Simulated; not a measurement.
For α-phase B, PBEsol (PAW) gives:

```
Quantity               Result
-------------------  --------
lattice parameter a   4.876 Å
lattice parameter c  12.499 Å
```

Problem. What does r²SCAN (PAW) give for the same quantities?

Solution. 
- lattice constant a: 4.899 Å (rises by 0.5 %)
- lattice parameter c: 12.512 Å (increases by 0.1 %)

Changes are worked out from the printed values.

Unless a cell is named, each level is at its own relaxed cell (PBEsol 7.15, r²SCAN 7.22 Å³/atom).

The program's density-functional and Hartree–Fock values are scalar-relativistic unless marked +SOC, with PAW data made under PBE.
